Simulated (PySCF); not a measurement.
# One shape, several levels: doublet C2H2O+

Wanted: a comparison of 6 runs (UHF/STO-3G, UHF/3-21G, UB3LYP/6-31G*, U-wB97M-V/cc-pVTZ, UB2PLYP/cc-pVTZ, USCS-MP2/cc-pVTZ) of doublet C2H2O+. The job is set up through a Python script.

The results are computed with PySCF 2.14.0.

3 further runs of the same task are left out: 3 set aside as unsound or not needed.

## 1. The system as given

C2H2O+: 5 atoms, total charge +1, spin state doublet. As SMILES of the parent species, `C#CO`. The coordinates come from a PBE0-D4/def2-TZVP relaxation. That shape belongs to the parent species and isn't relaxed for this state.

Bond lengths: C1–C2 1.198 Å, C2–O3 1.301 Å, C1–H4 1.062 Å, O3–H5 0.964 Å. Angles: C1–C2–O3 176.6°, C2–C1–H4 179.7°, C2–O3–H5 110.2°.

## 2. A single-point energy at UHF/STO-3G (run 1)

Input file geometry.xyz:

```xyz
5
C2H2O
C     -1.027960     0.038650    -0.424070
C      0.009820    -0.053000     0.166870
O      1.097770    -0.176120     0.869910
H     -1.945390     0.121870    -0.953240
H      1.865760     0.068610     0.340550
```

Input file input.py:

```python
from pyscf import gto, scf

molecule = gto.Mole()
molecule.atom = 'geometry.xyz'
molecule.verbose = 3
molecule.charge = 1
molecule.max_memory = 1860
molecule.basis = 'sto-3g'
molecule.spin = 1
molecule.build()

myscf = scf.UHF(molecule)
myscf.conv_tol = 1e-10
myscf.kernel()
if not myscf.converged:
    myscf = myscf.newton().run(myscf.mo_coeff, myscf.mo_occ)

e_final = myscf.e_tot
print('Final energy', e_final)
```

Command:

```bash
$ OMP_NUM_THREADS=1 python input.py
```

Standard output:

```text
converged SCF energy = -149.421643848369  <S^2> = 0.88770488  2S+1 = 2.133265
Final energy -149.42164384836948
```

Wall time 0.66 s (1 thread of Arm Neoverse V1, shared host); peak memory 0.099 GiB.

## 3. The energy at UHF/3-21G (run 2)

Input file job.py:

```python
from pyscf import gto

system = gto.M(
    atom='''
C     -1.027960     0.038650    -0.424070
C      0.009820    -0.053000     0.166870
O      1.097770    -0.176120     0.869910
H     -1.945390     0.121870    -0.953240
H      1.865760     0.068610     0.340550
''',
    verbose=3,
    spin=1,
    charge=1,
    basis='3-21g',
    max_memory=1860,
)

calc0 = system.UHF()
calc0.conv_tol = 1e-10
calc0.kernel()
if not calc0.converged:
    calc0 = calc0.newton().run(calc0.mo_coeff, calc0.mo_occ)

e_tot = calc0.e_tot
print(f'total energy: {e_tot:.8f} hartree')
```

Command:

```bash
$ OMP_NUM_THREADS=1 python job.py
```

Standard output:

```text
converged SCF energy = -150.488841214302  <S^2> = 0.78864072  2S+1 = 2.0382745
total energy: -150.48884121 hartree
```

Run time: 0.82 s. Hardware: 1 thread of Arm Neoverse V1, shared host; peak memory 0.12 GiB.

Run 3 isn't shown in full; the table further down has it.

## 4. The energy at U-wB97M-V/cc-pVTZ (run 4)

Input file job.py:

```python
from pyscf import gto, dft

mol = gto.Mole()
mol.atom = '''
C     -1.942563     0.073038    -0.801376
C      0.018557    -0.100155     0.315339
O      2.074485    -0.332819     1.643892
H     -3.676254     0.230301    -1.801363
H      3.525775     0.129654     0.643546
'''
mol.spin = 1
mol.charge = 1
mol.verbose = 3
mol.unit = 'bohr'
mol.basis = 'cc-pvtz'
mol.max_memory = 1860
mol.build()

mf = dft.UKS(mol)
mf.xc = 'wb97m-v'
mf.nlcgrids.level = 1
mf.grids.level = 5
mf.conv_tol = 1e-10
mf.kernel()
if not mf.converged:
    mf = mf.newton().run(mf.mo_coeff, mf.mo_occ)

e_final = mf.e_tot
print('E(%s) = %.9f' % ('WB97M-V', e_final))
```

Command:

```bash
$ OMP_NUM_THREADS=1 python job.py
```

Standard output:

```text
converged SCF energy = -152.182144066159  <S^2> = 0.75582377  2S+1 = 2.0058153
E(WB97M-V) = -152.182144066
```

Run time: 2.1 min. Hardware: 1 thread of Arm Neoverse V1, shared host; peak memory 0.7 GiB.

Run 5 isn't shown in full; the table further down has it.

## 5. A single-point energy at USCS-MP2/cc-pVTZ (run 6)

Input file input.py:

```python
from pyscf import gto, mp

mol = gto.M(
    atom='''
C   -1.027960   0.038650  -0.424070
C    0.009820  -0.053000   0.166870
O    1.097770  -0.176120   0.869910
H   -1.945390   0.121870  -0.953240
H    1.865760   0.068610   0.340550
''',
    charge=1,
    basis='cc-pvtz',
    verbose=4,
    spin=1,
    max_memory=1860,
)

myscf = mol.UHF()
myscf.conv_tol = 1e-10
myscf.kernel()
if not myscf.converged:
    myscf = myscf.newton().run(myscf.mo_coeff, myscf.mo_occ)

pt = mp.MP2(myscf, frozen=3).run()
e_tot = myscf.e_tot + 1.2 * pt.e_corr_os + pt.e_corr_ss / 3
print('E(%s) = %.9f' % ('SCS-MP2', e_tot))
```

Command:

```bash
$ OMP_NUM_THREADS=1 python input.py
```

Standard output:

```text
PySCF version 2.14.0

[... 117 lines left out ...]
converged SCF energy = -151.401297067224  <S^2> = 0.76882625  2S+1 = 2.0187385
[... 1 line left out ...]
******** <class 'pyscf.mp.ump2.UMP2'> ********
nocc = (np.int64(8), np.int64(7)), nmo = (115, 115)
frozen orbitals 3
E(UMP2) = -151.890256188326  E_corr = -0.488959121102104
E(SCS-UMP2) = -151.882804397141  E_corr = -0.481507329917573
E_corr(same-spin) = -0.121434940851868
E_corr(oppo-spin) = -0.367524180250236
E(SCS-MP2) = -151.882804397
```

Wall time 8.7 s (1 thread of Arm Neoverse V1, shared host); peak memory 0.36 GiB.

## 6. The series

```
run                                level  integration grid  nlc grid  energy (Eh)  HOMO energy (eV)  LUMO energy (eV)   ⟨S²⟩  wall time
  1                           UHF/STO-3G                 –         –  -149.421644            -18.66             -6.34  0.888     0.66 s
  2                            UHF/3-21G                 –         –  -150.488841            -19.57             -8.23  0.789     0.82 s
  3  UB3LYP/6-31G* (spherical functions)                 5         –  -152.169837            -15.96            -12.90  0.754       11 s
  4                    U-wB97M-V/cc-pVTZ                 5         1  -152.182144            -18.56            -10.37  0.756    2.1 min
  5                      UB2PLYP/cc-pVTZ                 5         –  -152.118817            -17.51            -10.89  0.759       42 s
  6                     USCS-MP2/cc-pVTZ                 –         –  -151.882804            -19.50             -7.70  0.769      8.7 s
```

## 7. What came out

| quantity | value |
| --- | --- |
| run 6: total energy | -151.88280 Eh |
| run 6: HOMO energy (Hartree–Fock orbitals) (highest over α and β) | -19.50 eV |
| run 6: LUMO energy (Hartree–Fock orbitals) (lowest over α and β) | -7.70 eV |
| run 6: correlation energy (3 core orbitals frozen) | -481.5 mEh |
| run 6: ⟨S²⟩ of the reference determinant | 0.769 |

What this shows: Totals of different functionals can't be ranked against each other. In run 1 the basis is minimal, so the values are rough. Spin contamination of the reference: run 1 ⟨S²⟩ = 0.89. All runs together took 3.1 min, the longest 2.1 min.
